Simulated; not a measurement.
# CH6Si: reaction (reductive elimination), part 4 of 4

How high is the barrier for the reaction (reductive elimination)? Relax the two ends, then run a nudged elastic band between them. Meant to form: H2–H3; to break: Si1–H2, Si1–H3. The start is a guess near the saddle point, from which both ends are pulled out.

RKS BHLYP/def2-mTZVP. Earlier steps stand in the parts before.

### 14 What the atoms did

One step in 8; energies are changes from step 0:

| time (fs) | T (K) | potential energy change (meV/atom) | total energy change (meV/atom) | H2–H3 (Å) | Si1–H2 (Å) |
| --- | --- | --- | --- | --- | --- |
| 0.0 | 300 | 0.0 | 0.00 | 1.07 | 1.53 |
| 4.0 | 206 | 9.2 | 0.07 | 1.17 | 1.50 |
| 8.0 | 258 | 4.2 | 0.12 | 1.32 | 1.50 |
| 12.0 | 922 | -60.2 | 0.15 | 1.62 | 1.50 |
| 16.0 | 2521 | -215.5 | -0.14 | 2.13 | 1.51 |
| 20.0 | 3325 | -293.5 | -0.28 | 2.67 | 1.60 |
| 24.0 | 2588 | -222.0 | -0.13 | 2.94 | 1.64 |
| 28.0 | 1531 | -119.3 | 0.01 | 2.87 | 1.52 |
| 32.0 | 1777 | -143.1 | 0.10 | 2.65 | 1.39 |
| 36.0 | 3102 | -272.1 | -0.43 | 2.48 | 1.56 |
| 40.0 | 2096 | -174.1 | -0.05 | 2.23 | 1.72 |
| 44.0 | 1125 | -80.0 | 0.00 | 1.94 | 1.60 |
| 48.0 | 852 | -53.3 | 0.16 | 1.89 | 1.35 |
| 52.0 | 2432 | -207.1 | -0.36 | 2.34 | 1.49 |
| 56.0 | 3163 | -277.7 | -0.21 | 2.81 | 1.72 |
| 60.0 | 2896 | -251.9 | -0.30 | 2.86 | 1.66 |
| 64.0 | 1196 | -86.8 | 0.08 | 2.69 | 1.38 |
| 68.0 | 2072 | -172.2 | -0.46 | 2.70 | 1.45 |
| 72.0 | 2711 | -233.9 | -0.19 | 2.62 | 1.72 |
| 76.0 | 2563 | -219.6 | -0.14 | 2.20 | 1.70 |
| 80.0 | 2013 | -166.5 | -0.45 | 1.76 | 1.39 |
| 84.0 | 1026 | -70.5 | -0.15 | 1.84 | 1.38 |
| 88.0 | 1700 | -135.8 | -0.06 | 2.28 | 1.69 |
| 92.0 | 2768 | -239.4 | -0.21 | 2.53 | 1.74 |
| 96.0 | 3271 | -288.6 | -0.52 | 2.61 | 1.53 |
| 100.0 | 1603 | -126.2 | 0.11 | 2.76 | 1.41 |

time (fs), T (K) and a bar:
```
      0.0        300 #
      4.5        204 
      8.5        294 #
     13.0       1257 ##########
     17.5       3015 ###########################
     21.5       3179 #############################
     26.0       2043 ##################
     30.5       1371 ###########
     35.0       2998 ###########################
     39.0       2437 ######################
     43.5       1196 ##########
     48.0        852 ######
     52.0       2432 ######################
     56.5       3189 #############################
     61.0       2609 #######################
     65.0        877 #######
     69.5       2670 ########################
     74.0       2543 #######################
     78.5       2510 ######################
     82.5        938 #######
     87.0       1495 ############
     91.5       2641 ########################
     95.5       3309 ##############################
    100.0       1603 ##############
```

The last frame stands with the bonds of end A.

### 15 Dynamics from the top

It starts at the highest inner image of the first converged band: 200 steps of 0.5 fs at constant energy, with velocities drawn for 100 K.

input.yaml

```yaml
crystal:
  periodic: [false, false, false]
  atoms:
    - { symbol: Si, position_ang: [-0.415287, -0.139324, 0.315094] }
    - { symbol: H, position_ang: [0.792721, 0.021912, 1.240825] }
    - { symbol: H, position_ang: [1.223939, 0.188248, 0.280297] }
    - { symbol: C, position_ang: [-0.84944, 1.484164, -0.560207] }
    - { symbol: H, position_ang: [-1.925765, 1.571228, -0.648987] }
    - { symbol: H, position_ang: [-0.515083, 2.326814, 0.034558] }
    - { symbol: H, position_ang: [-0.421566, 1.573679, -1.548779] }
    - { symbol: H, position_ang: [-0.042121, -1.206822, -0.633902] }
basis:
  gaussian: { orbitals: def2-mTZVP }
hamiltonian:
  xc: { name: BHLYP }
md:
  timestep: 0.5
  n_steps: 200
  ensemble: nve
  temperature: 100.0
  initial_velocities: maxwell_boltzmann
  seed: 11281
```

On the command line:

```console
$ dft run input.yaml --threads 1 --pin off --max-ram 2048MiB --backend cpu --events-out ev --progress --plain --runs-dir out
```

Output (excerpt; [...] marks lines left out):

```text
Warning: RAYON_NUM_THREADS=1 ignored (pool sized by the plan → 1); use --threads N
[...]
Functional definition: BHLYP
[...]
622 factors; integrals over basis functions are off by at most 6.9e-4 eV
[...]
mean field -9008.86859084 eV, -331.0698142830 hartree, gradient 5.2e-5 eV, S^2 0.000000; 0 other end points of the search recorded, 0 dependent functions left out
[...]
reference -9008.86875418 eV, -331.0698202854 hartree; 13, 13 occupied and 46, 46 virtual orbitals, 622 factors
[...]
md step    96: t =    48.00 fs  T =   524.1 K  F+E_penalty+E_count = -9009.19765035 eV  E_kin = 0.406485 eV  conserved = -9008.79116502 eV  (24 SCF iters)
md step    97: t =    48.50 fs  T =   538.6 K  F+E_penalty+E_count = -9009.20960023 eV  E_kin = 0.417711 eV  conserved = -9008.79188886 eV  (23 SCF iters)
md step    98: t =    49.00 fs  T =   538.3 K  F+E_penalty+E_count = -9009.20927623 eV  E_kin = 0.417457 eV  conserved = -9008.79181880 eV  (23 SCF iters)
```

### 16 The log goes on: dynamics from the highest image of the converged band

Output, continued (excerpt; [...] marks lines left out):

```text
md step    99: t =    49.50 fs  T =   523.0 K  F+E_penalty+E_count = -9009.19681916 eV  E_kin = 0.405619 eV  conserved = -9008.79120004 eV  (24 SCF iters)
[...]
md step   124: t =    62.00 fs  T =   464.2 K  F+E_penalty+E_count = -9009.14985254 eV  E_kin = 0.359983 eV  conserved = -9008.78986999 eV  (23 SCF iters)
[...]
Atom 4 at    -1.224549     1.599829    -1.486940 Å, force    -0.119759    -0.347594     0.073834 eV/Å
Atom 5 at    -1.119877     2.160951     0.175335 Å, force    -0.135573     0.434583    -0.015451 eV/Å
Atom 6 at     0.315168     1.702006    -0.701019 Å, force    -0.462394    -0.256432     0.153228 eV/Å
Atom 7 at    -0.327505    -0.977242    -0.909817 Å, force     0.033146    -0.295150    -0.040261 eV/Å
Dipole moment:     0.011613     0.156008    -0.112756 e Å
```

It took 6.1 min on 1 thread of Intel Xeon Platinum 8175M at 2.50GHz (Skylake/Cascade Lake), shared host; peak memory 0.12 GiB.

### 17 What the atoms did

One step in 11; energies are changes from step 0:

| time (fs) | T (K) | potential energy change (meV/atom) | total energy change (meV/atom) | H2–H3 (Å) | Si1–H2 (Å) |
| --- | --- | --- | --- | --- | --- |
| 0.0 | 100 | 0.0 | 0.00 | 1.07 | 1.53 |
| 5.5 | 47 | 5.1 | 0.04 | 0.98 | 1.52 |
| 11.0 | 191 | -8.8 | 0.04 | 0.93 | 1.60 |
| 16.5 | 400 | -29.0 | 0.08 | 0.74 | 1.73 |
| 22.0 | 613 | -49.8 | -0.04 | 0.79 | 1.99 |
| 27.5 | 517 | -40.4 | 0.04 | 0.79 | 2.30 |
| 33.0 | 516 | -40.3 | 0.02 | 0.70 | 2.63 |
| 38.5 | 552 | -43.9 | -0.08 | 0.72 | 2.97 |
| 44.0 | 518 | -40.4 | 0.10 | 0.79 | 3.32 |
| 49.5 | 523 | -41.0 | -0.02 | 0.76 | 3.65 |
| 55.0 | 529 | -41.5 | 0.10 | 0.69 | 3.96 |
| 60.5 | 507 | -39.5 | -0.11 | 0.72 | 4.29 |
| 66.0 | 507 | -39.3 | 0.10 | 0.79 | 4.63 |
| 71.5 | 610 | -49.6 | -0.09 | 0.75 | 4.94 |
| 77.0 | 517 | -40.3 | 0.12 | 0.69 | 5.23 |
| 82.5 | 523 | -41.1 | -0.14 | 0.73 | 5.55 |
| 88.0 | 541 | -42.6 | 0.09 | 0.79 | 5.88 |
| 93.5 | 595 | -48.1 | -0.13 | 0.75 | 6.16 |
| 99.0 | 536 | -42.2 | 0.13 | 0.69 | 6.44 |
| 100.0 | 578 | -46.4 | -0.09 | 0.71 | 6.50 |

time (fs), T (K) and a bar:
```
      0.0        100 ###
      4.5         42 
      8.5         92 ###
     13.0        274 #############
     17.5        469 #######################
     21.5        597 ##############################
     26.0        578 #############################
     30.5        548 ###########################
     35.0        529 ##########################
     39.0        529 ##########################
     43.5        512 #########################
     48.0        524 ##########################
     52.0        551 ###########################
     56.5        571 #############################
     61.0        490 ########################
     65.0        493 ########################
     69.5        551 ###########################
     74.0        562 ############################
     78.5        558 ############################
     82.5        523 ##########################
     87.0        535 ###########################
     91.5        541 ###########################
     95.5        511 #########################
    100.0        578 #############################
```

Bonds that form or break, judged by distance (formed within 1.15 times the sum of covalent radii and held on average over 12 fs, broken when stretched by half; pairs already stretched at the start don't count as bonds):

| time (fs) | bond | event |
| --- | --- | --- |
| 13.0 | H2–H3 | forms |
| 25.0 | Si1–H2 | breaks |

The last frame stands with the bonds of end B.

### 18 Outcome

This closing draws on all 4 parts.

```
                                quantity                                         value
                                   end A                       5 moves, 0.437 eV lower
                                   end B                       4 moves, 0.025 eV lower
            first band: barrier forwards                                       3.15 eV
           first band: barrier backwards                                       0.48 eV
first band: second end relative to first                                     +2.669 eV
               first band: highest image                         4 of 0 to 6, climbing
             first band: band iterations                                            16
                      pieces at the ends                            CH6Si → CH4Si + H2
              imaginary modes at the top                                    1309i cm⁻¹
                             second band  not converged, 60 iterations, 5 inner images
             time, first and second band                            2.7 min and 11 min
       trajectory at 300 K, after 100 fs            with the bonds of end A, at 1603 K
       trajectory at 100 K, after 100 fs             with the bonds of end B, at 578 K
```

What this shows: In the first band: the barrier from the first end is 3.15 eV, 122 times kT at 300 K; with a typical attempt rate of 10^13 per second that is roughly 10^-40 events a second. Going back costs 0.48 eV, since the second end is 2.67 eV above the first. By distance, end A alone has Si1–H2, Si1–H3 and end B alone has H2–H3. One imaginary mode, as a first-order saddle point has. These are electronic energies, with no zero-point or thermal terms.
